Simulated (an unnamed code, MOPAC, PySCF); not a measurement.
Pair of molecules: H2O (SMILES O) (first 3 atoms) with CH5N (SMILES CN); geometry from B3LYP-D3(BJ)/def2-TZVP, rigid monomers moved along the line of their centres of mass till H2···N5 is 2.67 Å.
(charge 0, multiplicity 1):
```json
[
 {"atom": "O", "x (Å)": "0.0363", "y (Å)": "0.4871", "z (Å)": "0.4608"},
 {"atom": "H", "x (Å)": "-0.3013", "y (Å)": "0.5275", "z (Å)": "1.3802"},
 {"atom": "H", "x (Å)": "-0.5208", "y (Å)": "-0.1525", "z (Å)": "0.0081"},
 {"atom": "C", "x (Å)": "0.3231", "y (Å)": "-0.4642", "z (Å)": "4.5840"},
 {"atom": "N", "x (Å)": "-0.6117", "y (Å)": "0.5230", "z (Å)": "4.0324"},
 {"atom": "H", "x (Å)": "1.3068", "y (Å)": "-0.3043", "z (Å)": "4.1431"},
 {"atom": "H", "x (Å)": "-0.0037", "y (Å)": "-1.4639", "z (Å)": "4.2967"},
 {"atom": "H", "x (Å)": "0.4200", "y (Å)": "-0.4337", "z (Å)": "5.6751"},
 {"atom": "H", "x (Å)": "-0.3318", "y (Å)": "1.4643", "z (Å)": "4.2828"},
 {"atom": "H", "x (Å)": "-1.5462", "y (Å)": "0.3843", "z (Å)": "4.3982"}
]
```

Monomers are frozen at their geometry in the pair; levels with a basis set take the counterpoise correction. Rows marked so take none.

Frozen-core correlation. CBS: X⁻³ extrapolation of the correlation energy, Hartree–Fock from the larger set. Rows in 3-21G, 6-311+G**, 6-31G*, STO-3G carry no dispersion term and start afresh at each structure (6-31G* with six Cartesian d functions). MP2/6-31G* freezes PySCF's default core. The state that AM1 reach isn't checked.

Run with the unnamed code; MOPAC for AM1 (differences of heats of formation); PySCF for 3-21G rows, 6-311+G** rows, 6-31G* rows, STO-3G rows, the dispersion terms. Each number belongs to the level named beside it.

Other levels give for the interaction energy: PBE/def2-TZVPPD -4.27; B3LYP/def2-TZVPPD -3.82; B3LYP-D3(BJ)/def2-TZVPPD -4.46; wB97M-V/def2-TZVPPD -4.31; MP2/CBS(aug-cc-pVDZ, aug-cc-pVTZ) + ΔCCSD(T)/aug-cc-pVDZ -4.28 kcal/mol.

What do these common cheap choices give for the same quantity: AM1, HF/STO-3G (no counterpoise), HF/6-31G* (no counterpoise), B3LYP/3-21G (no counterpoise), B3LYP/6-311+G** (no counterpoise), M06-2X/6-31G* (no counterpoise), MP2/6-31G*, MP2/6-31G* (no counterpoise)?

AM1 -1.62; HF/STO-3G (no counterpoise) -2.50; HF/6-31G* (no counterpoise) -4.75; B3LYP/3-21G (no counterpoise) -7.06; B3LYP/6-311+G** (no counterpoise) -4.50; M06-2X/6-31G* (no counterpoise) -5.36; MP2/6-31G* -4.49; MP2/6-31G* (no counterpoise) -5.70 kcal/mol. They span -7.06 to -1.62 kcal/mol.
